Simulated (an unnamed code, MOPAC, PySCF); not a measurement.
Pair of molecules: H2O (SMILES O) (first 3 atoms) with CH4 (SMILES C); geometry from B3LYP-D3(BJ)/def2-TZVP, rigid monomers moved along the line of their centres of mass till H3···C4 is 3.84 Å.
(charge 0, multiplicity 1):
```xyz
8

O     -0.11786     0.47641    -0.54996
H      0.71182     0.02538    -0.36267
H     -0.44368     0.75883     0.31091
C      0.01349    -0.29927     3.97664
H      1.02162     0.01473     3.70772
H     -0.65007     0.56558     3.97688
H     -0.34720    -1.04037     3.26454
H      0.02790    -0.73520     4.97421
```

Counterpoise-corrected where a basis set is named; no monomer relaxation. Rows marked so take none.

Frozen-core correlation. Rows in 3-21G, 6-31G* carry no dispersion term and start afresh at each structure (6-31G* with six Cartesian d functions). MP2/6-31G* freezes PySCF's default core. The state that PM3 reach isn't checked.

The values were computed with the unnamed code (Gaussian basis) for Hartree–Fock, density functionals and correlated methods; MOPAC for PM3 (differences of heats of formation); PySCF for 3-21G rows, 6-31G* rows, the dispersion terms.

| level | interaction energy (meV) |
|---|---|
| PM3 | -4.6 |
| HF/3-21G (no counterpoise) | -8.4 |
| r2SCAN/def2-TZVPPD | -10.2 |
| B3LYP/6-31G* | -3.5 |
| B3LYP/def2-TZVPPD | -1.8 |
| B3LYP-D3(BJ)/def2-TZVPPD | -12.1 |
| PBE0-D4/def2-TZVPPD | -14.4 |
| MP2/6-31G* | ___ |
| MP2/aug-cc-pVDZ | ___ |

### Question
Fill in the missing entries.

### Answer

- MP2/6-31G*, interaction energy (meV): -7.8
- MP2/aug-cc-pVDZ, interaction energy (meV): -11.1

The unnamed code is a first-principles code.
